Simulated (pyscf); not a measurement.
PySCF, gas phase, ωB97X-D3(BJ)/def2-SVP geometries.

Q: PBE/def2-TZVP puts the barrier of H₂N–Ti(Cl)(Cl)–NH–SiH₂–OH + hydrogen (H₂) -> H₂N–SiH₂–OH + H₂N–TiH(Cl)–Cl (four-centre exchange; singlet surface; N–Ti, H–H broken, H–N, H–Ti formed) at 26.9 kcal/mol and the reaction energy at +21.2 kcal/mol, from the separated reactants. What do B3LYP-D3(BJ)/def2-TZVP, M06-2X/def2-TZVP, ωB97M-D3(BJ)/def2-TZVP give on the same structures?

A: B3LYP-D3(BJ): ΔE‡ = 29.0 kcal/mol, ΔE = +24.3 kcal/mol; M06-2X: ΔE‡ = 29.5 kcal/mol, ΔE = +25.9 kcal/mol; ωB97M-D3(BJ): ΔE‡ = 29.0 kcal/mol, ΔE = +20.8 kcal/mol. PBE's barrier lies under all of them, by 2.1 to 2.7 kcal/mol. Its reaction energy lies among theirs. On the reactant side the descent ends in a weakly bound pair with H₂ (not fully relaxed), in which the O–Ti contact lies within the titanium molecule, 1.1 kcal/mol under the separated species and 30.2 kcal/mol under the saddle at ωB97X-D3(BJ)/def2-TZVP. On the product side the descent ends in an adduct with a N–Ti, O–Ti, Si–Ti contact, 24.3 kcal/mol under the separated species and 25.4 kcal/mol under the saddle at ωB97X-D3(BJ)/def2-TZVP. What is counted as broken (N–Ti) persists as a longer contact in the product adduct; parting that adduct is a step of its own. At the saddle there is also a short H–Ti contact that neither side keeps. H₂N–Ti(Cl)(Cl)–NH–SiH₂–OH is closed into a ring by a dative O–Ti contact, which also holds Si close to Ti. One saddle was located; it need not be the lowest between these sides.
